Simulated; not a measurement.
Results of PBEsol (plane waves, PAW) for cubic perovskite KNbO3 (cubic high-temperature phase).

Settings: plane-wave cutoff 560 eV, 6×6×6 k mesh, perturbation theory, no spin polarisation, scalar-relativistic PAW data made under PBE.

Computed at the level's own relaxed cell.

```cif
data_KNbO3
_chemical_formula_sum 'K1 Nb1 O3'
_space_group_name_H-M_alt 'Pm-3m'
_space_group_IT_number 221
_space_group_name_Hall '-P 4 2 3'
_cell_length_a 3.98646
_cell_length_b 3.98646
_cell_length_c 3.98646
_cell_angle_alpha 90.000
_cell_angle_beta 90.000
_cell_angle_gamma 90.000
loop_
_atom_site_label
_atom_site_type_symbol
_atom_site_symmetry_multiplicity
_atom_site_Wyckoff_symbol
_atom_site_fract_x
_atom_site_fract_y
_atom_site_fract_z
_atom_site_occupancy
K1 K 1 a 0.00000 0.00000 0.00000 1
Nb1 Nb 1 b 0.50000 0.50000 0.50000 1
O1 O 3 c 0.00000 0.50000 0.50000 1
```

Harmonic phonon frequencies (cm⁻¹; i marks an imaginary mode; at Γ without the LO shift):

```tsv
q point	frequencies
Γ	202i 202i 202i 0 0 0 181 181 181 240 240 240 485 485 485
X	144i 144i 140 140 158 158 184 249 265 319 319 446 450 450 800
M	100i 151 154 154 159 257 257 319 319 389 392 392 427 481 847
R	142 142 142 173 173 173 349 349 349 411 411 411 426 426 880
```

Imaginary modes appear, so the structure is dynamically unstable at this level.

Note: the relaxation could not lower the start's symmetry, so the cell can be a saddle point above a distorted one; the run finds an imaginary mode (202i cm⁻¹), so the cell is a saddle point at this level.
